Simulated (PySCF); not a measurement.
PySCF input (BP86/def2-SVP):

```python
from pyscf import gto, dft

mol = gto.M(
    atom='''
    C    -0.18331015    0.82218101   -0.00200557
    C     0.95939345    1.42913572   -0.00491648
    Cl   -0.32505073   -0.94519596    0.00290529
    H    -1.15024766    1.30588412   -0.00222400
    H     2.01961031    1.25454689   -0.00563361
    ''',
    basis='def2-svp',
    charge=0,
    spin=1,
    verbose=4,
)

mf = dft.UKS(mol, xc='bp86')
mf.grids.level = 3
mf.conv_tol = 1e-9
mf.max_cycle = 100
mf.max_memory = 1500
mf.kernel()
if not mf.converged:
    mf = mf.newton()
    mf.kernel(mf.make_rdm1())
mo, _, stable, _ = mf.stability(return_status=True)
if not stable:
    mf.kernel(mf.make_rdm1(mo, mf.mo_occ))
    stable = mf.stability(return_status=True)[2]
mf.dip_moment()
```

From the last part of the output:

```

cycle= 1 E= -537.322485603608  delta_E= 0.191  |g|= 0.162  |ddm|= 1.73
  alpha nocc = 16  HOMO = -0.193178561606343  LUMO = -0.00768881905862928
  beta  nocc = 15  HOMO = -0.203183590871503  LUMO = -0.123618326756964
  HOMO = -0.193178561606  LUMO = -0.123618326757  gap/eV = 1.89283
cycle= 2 E= -537.328602201992  delta_E= -0.00612  |g|= 0.138  |ddm|= 0.384
  alpha nocc = 16  HOMO = -0.22737785760979  LUMO = -0.035647174954192
  beta  nocc = 15  HOMO = -0.237787493821771  LUMO = -0.152391248229243
  HOMO = -0.22737785761  LUMO = -0.152391248229  gap/eV = 2.04049
cycle= 3 E= -537.339079078127  delta_E= -0.0105  |g|= 0.0208  |ddm|= 0.185
  alpha nocc = 16  HOMO = -0.22234971668323  LUMO = -0.0304910746440976
  beta  nocc = 15  HOMO = -0.235860053957017  LUMO = -0.143914455406152
  HOMO = -0.222349716683  LUMO = -0.143914455406  gap/eV = 2.13433
cycle= 4 E= -537.33905941124  delta_E= 1.97e-05  |g|= 0.0228  |ddm|= 0.0498
  alpha nocc = 16  HOMO = -0.225416203556402  LUMO = -0.0318196288522574
  beta  nocc = 15  HOMO = -0.235488756015874  LUMO = -0.145358126911669
  HOMO = -0.225416203556  LUMO = -0.145358126912  gap/eV = 2.17849
cycle= 5 E= -537.339390717789  delta_E= -0.000331  |g|= 0.00664  |ddm|= 0.0333
  alpha nocc = 16  HOMO = -0.225611169374428  LUMO = -0.0322738857326401
  beta  nocc = 15  HOMO = -0.235770547520404  LUMO = -0.144831505123103
  HOMO = -0.225611169374  LUMO = -0.144831505123  gap/eV = 2.19813
cycle= 6 E= -537.339413206089  delta_E= -2.25e-05  |g|= 0.00389  |ddm|= 0.00923
  alpha nocc = 16  HOMO = -0.225786636523336  LUMO = -0.0319058489404909
  beta  nocc = 15  HOMO = -0.235681452525181  LUMO = -0.144490622185655
  HOMO = -0.225786636523  LUMO = -0.144490622186  gap/eV = 2.21218
cycle= 7 E= -537.339424181179  delta_E= -1.1e-05  |g|= 0.00103  |ddm|= 0.00564
  alpha nocc = 16  HOMO = -0.225832452530095  LUMO = -0.031859540094398
  beta  nocc = 15  HOMO = -0.235576557639794  LUMO = -0.144355010084908
  HOMO = -0.22583245253  LUMO = -0.144355010085  gap/eV = 2.21711
cycle= 8 E= -537.339425832591  delta_E= -1.65e-06  |g|= 0.000382  |ddm|= 0.00287
  alpha nocc = 16  HOMO = -0.225839830067443  LUMO = -0.0318286264558716
  beta  nocc = 15  HOMO = -0.235563618956091  LUMO = -0.144341889332605
  HOMO = -0.225839830067  LUMO = -0.144341889333  gap/eV = 2.21767
cycle= 9 E= -537.339426097747  delta_E= -2.65e-07  |g|= 7.6e-05  |ddm|= 0.00116
  alpha nocc = 16  HOMO = -0.225843808947511  LUMO = -0.0318291721139188
  beta  nocc = 15  HOMO = -0.23556777259106  LUMO = -0.144343476020673
  HOMO = -0.225843808948  LUMO = -0.144343476021  gap/eV = 2.21774
cycle= 10 E= -537.339426106298  delta_E= -8.55e-09  |g|= 1.52e-05  |ddm|= 0.000253
  alpha nocc = 16  HOMO = -0.225843136285894  LUMO = -0.03182842422216
  beta  nocc = 15  HOMO = -0.235566371204412  LUMO = -0.144343603921056
  HOMO = -0.225843136286  LUMO = -0.144343603921  gap/eV = 2.21772
cycle= 11 E= -537.339426106509  delta_E= -2.1e-10  |g|= 4.13e-06  |ddm|= 4.05e-05
  alpha nocc = 16  HOMO = -0.225844206751725  LUMO = -0.0318294683219356
  beta  nocc = 15  HOMO = -0.23556705996956  LUMO = -0.144344778961386
  HOMO = -0.225844206752  LUMO = -0.144344778961  gap/eV = 2.21771
Extra cycle  E= -537.339426106502  delta_E= 6.37e-12  |g|= 5.78e-06  |ddm|= 1.24e-05
converged SCF energy = -537.339426106502  <S^2> = 0.7579656  2S+1 = 2.0079498
uhf_internal: lowest eigs of H = [0.14786809 0.24713411 0.25752406]
<class 'pyscf.dft.uks.UKS'> wavefunction is stable in the internal stability analysis
Dipole moment(X, Y, Z, Debye):  0.28791,  0.73761, -0.00231
```

The geometry given is a B3LYP-D3(BJ)/def2-TZVP minimum.
